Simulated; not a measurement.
# SiS (SMILES [Si-]#[S+]) at 6 levels

We compute a comparison of 6 runs (UHF/STO-3G, B2PLYP/STO-3G, CAM-B3LYP/STO-3G, r2SCAN0/STO-3G, wB97X/STO-3G, UCCSD(T)/STO-3G) of SiS. 

Program for the calculation: unnamed code.

48 further runs of the same task are left out: 13 that didn't finish, 35 set aside as unsound or not needed.

### Step 1. The molecule

The species is SiS (2 atoms), meant as a singlet with charge 0. SMILES: `[Si-]#[S+]`. The S2–Si1 distance was set to 3.859 Å, away from the relaxed value.

### Step 2. The energy at UHF/STO-3G (run 1)

Contents of in.yaml:

```yaml
crystal:
  periodic: [false, false, false]
  atoms:
    - {symbol: Si, position_ang: [0.000000, 0.000000, -1.929279]}
    - {symbol: S, position_ang: [0.000000, 0.000000, 1.929321]}
basis:
  gaussian: {orbitals: STO-3G}
magnetization: {spin_polarized: true, initial_magnetization: 0}
hamiltonian: {xc: hf}
accuracy: high
```

The run is started by

```
dft run in.yaml --threads 1 --pin off --max-ram 2610MiB --events-out events.jsonl --progress --plain --runs-dir runs
```

Output:

```text
Warning: RAYON_NUM_THREADS=1 ignored (pool sized by the plan → 1); use --threads N
Functional definition: HF
  name "HF"
  exchange = exact_x
  correlation = 0
267 factors; integrals over basis functions are off by at most 9.8e-9 eV
mean field evaluation 1: about -18435.9770 eV, gradient 8.2e0 eV
mean field evaluation 2: about -18435.9803 eV, gradient 8.2e0 eV
mean field evaluation 4: about -18317.4181 eV, gradient 4.5e1 eV
mean field evaluation 8: about -18460.4941 eV, gradient 3.9e0 eV
mean field evaluation 16: about -18461.1458 eV, gradient 1.8e0 eV
mean field evaluation 32: about -18463.9587 eV, gradient 3.4e-2 eV
mean field evaluation 64: about -18463.9566 eV, gradient 4.0e-2 eV
mean field evaluation 96: about -18465.5706 eV, gradient 2.7e-2 eV
mean field evaluation 128: about -18465.5156 eV, gradient 2.0e0 eV
mean field evaluation 160: about -18465.5639 eV, gradient 6.7e-1 eV
mean field evaluation 192: about -18443.1653 eV, gradient 2.1e1 eV
mean field -18465.58842511 eV, -678.5978581973 hartree, gradient 6.0e-9 eV, S^2 1.999979; 8 other end points of the search recorded, 0 dependent functions left out
reference -18465.58842511 eV, -678.5978581973 hartree; 15, 15 occupied and 3, 3 virtual orbitals, 267 factors
Total energy: -18465.58842511 eV, -678.5978581973 hartree
```

Wall time 1.1 s (1 thread of Arm Neoverse N1, shared host).

### Step 3. The energy at B2PLYP/STO-3G (run 2)

Contents of in.yaml:

```yaml
crystal:
  periodic: [false, false, false]
  atoms:
    - {symbol: Si, position_ang: [0.000000, 0.000000, -1.929279]}
    - {symbol: S, position_ang: [0.000000, 0.000000, 1.929321]}
basis:
  gaussian:
    orbitals: STO-3G
hamiltonian:
  xc: {name: B2PLYP}
correlation:
  frozen_orbitals: {S: 5, Si: 5}
accuracy: high
```

The run is started by

```
dft run in.yaml --threads 1 --pin off --max-ram 2610MiB --events-out events.jsonl --progress --plain --runs-dir runs
```

Output (excerpt; [...] marks lines left out):

```text
Warning: RAYON_NUM_THREADS=1 ignored (pool sized by the plan → 1); use --threads N
Functional definition: B2PLYP
  name "B2PLYP"
[...]
267 factors; integrals over basis functions are off by at most 9.8e-9 eV
[...]
mean field -18482.14260478 eV, -679.2062130793 hartree, gradient 1.1e-8 eV, S^2 0.000000; 7 other end points of the search recorded, 0 dependent functions left out; unrestricted orbitals would lower it
10 core orbitals not correlated: weight in the atoms' cores, before any rotation towards them, 1.000 or more for the frozen orbitals, at most 0.000 for the correlated occupied ones
reference -18482.14262294 eV, -679.2062137468 hartree; 5, 5 occupied and 3, 3 virtual orbitals, 267 factors
second order -1.38592853 eV of doubles, -0.00000000 eV of singles
Total energy: -18482.51682364 eV, -679.2199653689 hartree
```

Wall time 3.6 s (1 thread of Arm Neoverse N1, shared host).

Run 3 isn't shown in full; the table further down has it.

### Step 4. A single-point energy at r2SCAN0/STO-3G (run 4)

Contents of in.yaml:

```yaml
crystal:
  periodic: [false, false, false]
  atoms:
    - symbol: Si
      position_ang: [0.000000, 0.000000, -1.929279]
    - symbol: S
      position_ang: [0.000000, 0.000000, 1.929321]
basis:
  gaussian:
    orbitals: STO-3G
accuracy: high
hamiltonian:
  xc: {name: r2SCAN0}
```

The run is started by

```
dft run in.yaml --threads 1 --pin off --max-ram 2610MiB --events-out events.jsonl --progress --plain --runs-dir runs
```

Output:

```text
Warning: RAYON_NUM_THREADS=1 ignored (pool sized by the plan → 1); use --threads N
Functional definition: r2SCAN0
  name "r2SCAN0"
  parameter a = 0.25
  parameter k0 = 0.174
  parameter k1 = 0.065
  parameter a1 = 4.9479
  exchange = (1 - a)*r2scan_x(k0 = k0, k1 = k1, a1 = a1) + a*exact_x
  correlation = r2scan_c
267 factors; integrals over basis functions are off by at most 9.8e-9 eV
mean field evaluation 1: about -18464.1514 eV, gradient 1.5e1 eV
mean field evaluation 2: about -18336.2416 eV, gradient 3.2e1 eV
mean field evaluation 4: about -18338.1538 eV, gradient 3.3e1 eV
mean field evaluation 8: about -18489.0854 eV, gradient 2.3e0 eV
mean field evaluation 16: about -18489.1056 eV, gradient 1.7e-9 eV
mean field evaluation 32: about -18488.8756 eV, gradient 3.7e0 eV
mean field -18489.10562686 eV, -679.4620994211 hartree, gradient 3.4e-9 eV, S^2 0.000000; 2 other end points of the search recorded, 0 dependent functions left out
reference -18489.10562712 eV, -679.4620994308 hartree; 15, 15 occupied and 3, 3 virtual orbitals, 267 factors
Total energy: -18489.10562712 eV, -679.4620994308 hartree
```

Wall time 3.9 s (1 thread of Arm Neoverse N1, shared host); peak memory 0.12 GiB.

Run 5 isn't shown in full; the table further down has it.

### Step 5. A single-point energy at UCCSD(T)/STO-3G (run 6)

Contents of input.yaml:

```yaml
crystal:
  periodic: [false, false, false]
  atoms:
    - {symbol: Si, position_ang: [0.000000, 0.000000, -1.929279]}
    - {symbol: S, position_ang: [0.000000, 0.000000, 1.929321]}
basis:
  gaussian: {orbitals: STO-3G}
magnetization: {spin_polarized: true}
correlation: {method: ccsd_t, frozen_orbitals: {S: 5, Si: 5}}
accuracy: high
scf: {omitted_lower_state_checks: [cluster_reference, increment]}
```

The run is started by

```
dft run input.yaml --threads 1 --pin off --max-ram 2610MiB --events-out events.jsonl --progress --plain --runs-dir runs
```

Output:

```text
Warning: RAYON_NUM_THREADS=1 ignored (pool sized by the plan → 1); use --threads N
[... 21 lines left out ...]
10 core orbitals not correlated: weight in the atoms' cores, before any rotation towards them, 1.000 or more for the frozen orbitals, at most 0.000 for the correlated occupied ones
[... 230 lines left out ...]
Total energy: -18465.95455651 eV, -678.6113132781 hartree
Checks for a lower state left out: cluster_reference, increment
```

Run time: 2.7 s. Hardware: 1 thread of Arm Neoverse N1, shared host.

### Step 6. The series

```
run             level  frozen core orbitals  energy (Eh)  wall time
  1        UHF/STO-3G                     –  -678.597858      1.1 s
  2     B2PLYP/STO-3G                    10  -679.219965      3.6 s
  3  CAM-B3LYP/STO-3G                     –  -679.465450      1.4 s
  4    r2SCAN0/STO-3G                     –  -679.462099      3.9 s
  5      wB97X/STO-3G                     –  -679.484788      5.1 s
  6   UCCSD(T)/STO-3G                    10  -678.611313      2.7 s
```

### Step 7. What came out

```
                                           quantity          value
                                run 6: total energy  -678.61131 Eh
run 6: correlation energy (10 core orbitals frozen)      -13.5 mEh
                              run 6: (T) correction      -0.02 mEh
           run 6: ⟨S²⟩ of the reference determinant          2.000
                               run 6: T1 diagnostic          0.002
```

In words: Totals of different functionals can't be ranked against each other. In run 2 the log says that unrestricted orbitals would lower the reference, so the values rest on an unstable closed-shell determinant (other closed-shell runs at this shape may share the fault). In runs 1, 2, 3, 4, 5, 6 the basis is minimal, so the values are rough. In runs 2, 3, 4, 5 a closed-shell determinant meets a far-stretched bond, which it describes badly. Spin contamination of the reference: run 1 ⟨S²⟩ = 2.00, run 6 ⟨S²⟩ = 2.00. Where it is this large, the reference is a mixture of spin states, and values that rest on it are in doubt. All runs together took 18 s, the longest 5.1 s.
